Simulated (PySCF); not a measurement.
**Basis-set dependence of population analyses: `C/C=C/CNC`**

C₅H₁₁N.
Geometry (PBE0-D3(BJ)/def2-SVP, Å), atoms numbered from 1 in this order:
```
atom  x, y, z in Å
C1     2.790    0.046    0.720
C2     1.576   -0.518    0.061
C3     0.455    0.157   -0.212
C4    -0.765   -0.441   -0.856
N5    -1.966   -0.448   -0.041
C6    -2.548    0.845    0.221
H7     3.675   -0.038    0.067
H8     3.034   -0.503    1.645
H9     2.656    1.107    0.978
H10    1.624   -1.579   -0.225
H11    0.400    1.218    0.066
H12   -0.538   -1.478   -1.157
H13   -1.002    0.104   -1.787
H14   -1.781   -0.938    0.831
H15   -2.825    1.324   -0.733
H16   -3.477    0.724    0.801
H17   -1.904    1.563    0.772
```

PBE0 throughout (PySCF), one geometry, spherical d and f functions. Geometry: PBE0-D3(BJ)/def2-SVP, one conformer, isolated molecule. Atoms taken as equivalent share a column and are averaged. The first 7 of 12 kinds of atom are listed.

Mulliken charges (e):

| basis | functions | C1 | C2 | C3 | C4 | N5 | C6 | H7/H8/H9 |
| --- | --- | --- | --- | --- | --- | --- | --- | --- |
| STO-3G | 41 | -0.240 | -0.083 | -0.099 | -0.075 | -0.326 | -0.154 | +0.085 |
| 6-31G | 76 | -0.548 | -0.126 | -0.124 | -0.257 | -0.564 | -0.344 | +0.176 |
| 6-31G* | 106 | -0.573 | -0.129 | -0.135 | -0.250 | -0.553 | -0.380 | +0.183 |
| def2-SVP | 139 | -0.030 | -0.134 | -0.126 | +0.125 | -0.332 | +0.026 | +0.049 |
| 6-311+G(2d,p) | 228 | -0.733 | +0.105 | +0.243 | -0.570 | -0.194 | -0.362 | +0.149 |
| def2-TZVP | 252 | -0.339 | -0.123 | -0.206 | -0.087 | -0.299 | -0.307 | +0.125 |

IAO charges (e):

```csv
basis,functions,C1,C2,C3,C4,N5,C6,H7/H8/H9
STO-3G,41,-0.401,-0.134,-0.159,-0.192,-0.304,-0.320,+0.139
6-31G,76,-0.437,-0.137,-0.180,-0.174,-0.396,-0.332,+0.151
6-31G*,106,-0.416,-0.135,-0.173,-0.149,-0.401,-0.300,+0.144
def2-SVP,139,-0.406,-0.133,-0.171,-0.145,-0.394,-0.289,+0.141
"6-311+G(2d,p)",228,-0.427,-0.142,-0.181,-0.154,-0.421,-0.309,+0.149
def2-TZVP,252,-0.428,-0.142,-0.180,-0.153,-0.418,-0.308,+0.149
```

Hirshfeld charges (e):

```csv
basis,functions,C1,C2,C3,C4,N5,C6,H7/H8/H9
STO-3G,41,-0.034,-0.037,-0.054,+0.047,-0.191,+0.014,+0.019
6-31G,76,-0.098,-0.047,-0.067,-0.013,-0.180,-0.058,+0.040
6-31G*,106,-0.099,-0.049,-0.064,-0.016,-0.174,-0.060,+0.040
def2-SVP,139,-0.112,-0.045,-0.062,-0.026,-0.161,-0.072,+0.043
"6-311+G(2d,p)",228,-0.116,-0.051,-0.066,-0.035,-0.176,-0.074,+0.045
def2-TZVP,252,-0.119,-0.049,-0.064,-0.035,-0.172,-0.078,+0.046
```

ESP-fitted charges (e):

```csv
basis,functions,C1,C2,C3,C4,N5,C6,H7/H8/H9
STO-3G,41,-0.453,+0.003,-0.067,-0.225,-0.507,-0.122,+0.129
6-31G,76,-0.372,-0.050,-0.240,-0.084,-0.766,+0.005,+0.117
6-31G*,106,-0.412,-0.021,-0.251,-0.122,-0.637,-0.065,+0.125
def2-SVP,139,-0.352,-0.035,-0.248,-0.101,-0.606,-0.019,+0.110
"6-311+G(2d,p)",228,-0.439,-0.010,-0.288,-0.149,-0.636,-0.081,+0.132
def2-TZVP,252,-0.437,-0.003,-0.279,-0.155,-0.606,-0.079,+0.130
```

Task: Which scheme is steadiest as the basis changes?

Result: Largest range over the bases for any column: Hirshfeld 0.09 e, IAO 0.12 e, ESP-fitted 0.26 e, Mulliken 0.70 e. Hirshfeld charges move least and Mulliken charges most, counted in e. Without the minimal STO-3G basis the ranges are Hirshfeld 0.02, IAO 0.04, ESP-fitted 0.16, Mulliken 0.70 e.

Task: How much do the charges still move between the two largest bases, 6-311+G(2d,p) and def2-TZVP?

Result: At most, over all atoms: Mulliken 0.484 e, IAO 0.003 e, Hirshfeld 0.004 e, ESP-fitted 0.030 e.

Task: What do the same runs give for the total energy, the frontier levels and the dipole moment?

Result: 
```json
{"basis": "STO-3G", "energy (Eh)": "-248.5051", "HOMO (eV)": "-3.54", "LUMO (eV)": "3.63", "μ (D)": "1.18"}
{"basis": "6-31G", "energy (Eh)": "-251.4924", "HOMO (eV)": "-5.77", "LUMO (eV)": "0.86", "μ (D)": "1.43"}
{"basis": "6-31G*", "energy (Eh)": "-251.5560", "HOMO (eV)": "-5.93", "LUMO (eV)": "0.88", "μ (D)": "1.16"}
{"basis": "def2-SVP", "energy (Eh)": "-251.3835", "HOMO (eV)": "-6.04", "LUMO (eV)": "0.61", "μ (D)": "1.10"}
{"basis": "6-311+G(2d,p)", "energy (Eh)": "-251.6361", "HOMO (eV)": "-6.25", "LUMO (eV)": "0.23", "μ (D)": "1.18"}
{"basis": "def2-TZVP", "energy (Eh)": "-251.6541", "HOMO (eV)": "-6.22", "LUMO (eV)": "0.40", "μ (D)": "1.11"}
```

The dipole is fixed by the density alone, so its range of 0.33 D shows that the density itself changes with the basis, not only its division among atoms.

Wall-clock times with 17 atoms in the input: PBE0/STO-3G NMR shielding, 4.5 s; PBE0/6-31G NMR shielding, 8.6 s; PBE0/6-31G* NMR shielding, 12 s; PBE0/def2-SVP NMR shielding, 16 s; PBE0/6-311+G(2d,p) NMR shielding, 36 s; PBE0/def2-TZVP NMR shielding, 43 s. They ran on one thread (processor not recorded). This isn't a like-for-like benchmark.
